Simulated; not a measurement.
Computed with an electronic-structure code.

C$_{3}$H$_{9}$NO, SMILES `CCOCN` at its PBE0-D4/def2-TZVP geometry, where that method's forces vanish. The species carries charge 0 and has multiplicity 1.

```tsv
atom	x (Å)	y (Å)	z (Å)
C1	-1.922	0.075	1.042
C2	-1.019	0.006	-0.163
O3	0.319	0.009	0.269
C4	1.238	-0.055	-0.806
N5	2.584	-0.051	-0.358
H6	-2.970	0.074	0.733
H7	-1.731	0.986	1.613
H8	-1.754	-0.781	1.697
H9	-1.202	0.862	-0.831
H10	-1.225	-0.906	-0.747
H11	1.053	-0.971	-1.386
H12	1.076	0.804	-1.473
H13	2.766	-0.843	0.245
H14	2.787	0.791	0.165
```

(1) For each bond, give half the difference of the two atoms' forces along it (eV/Å; positive pushes the atoms apart) under PBE-D4, r2SCAN-D4, B3LYP-D4, ωB97M-V in def2-TZVPP. (Best estimate.)

Results:

(1) The calculation gave: 
| bond | length (Å) | PBE-D4 | r2SCAN-D4 | B3LYP-D4 | ωB97M-V |
| --- | --- | --- | --- | --- | --- |
| C1–C2 | 1.507 | -0.04 | 0.05 | 0.12 | 0.17 |
| C1–H6 | 1.092 | 0.09 | -0.03 | -0.07 | -0.08 |
| C1–H7 | 1.092 | 0.11 | -0.03 | -0.06 | -0.08 |
| C1–H8 | 1.092 | 0.11 | -0.03 | -0.06 | -0.08 |
| C2–O3 | 1.406 | 0.28 | 0.25 | 0.22 | 0.20 |
| C2–H9 | 1.102 | 0.09 | -0.06 | -0.11 | -0.14 |
| C2–H10 | 1.102 | 0.09 | -0.06 | -0.11 | -0.14 |
| O3–C4 | 1.416 | 0.34 | 0.28 | 0.21 | 0.13 |
| C4–N5 | 1.419 | 0.02 | 0.08 | 0.16 | 0.25 |
| C4–H11 | 1.099 | 0.08 | -0.07 | -0.13 | -0.15 |
| C4–H12 | 1.099 | 0.08 | -0.07 | -0.13 | -0.15 |
| N5–H13 | 1.012 | 0.24 | 0.00 | -0.04 | -0.08 |
| N5–H14 | 1.012 | 0.24 | 0.00 | -0.04 | -0.08 |

B3LYP here is the variant with VWN-RPA as its local correlation; programs differ in this.

Wall times of runs on this molecule (14 atoms): PBE-D4/def2-TZVPP single point, 3 s; PBE0-D4/def2-TZVPP single point, 3.2 s; B3LYP-D4/def2-TZVPP single point, 5.5 s; r2SCAN-D4/def2-TZVPP single point, 5.5 s; wB97M-V/def2-TZVPP single point, 12 s; PBE0-D4/def2-TZVP relaxation, 19 s. They ran on 4 threads of Arm Neoverse V1. The hosts were shared with other jobs. The program was a development build.
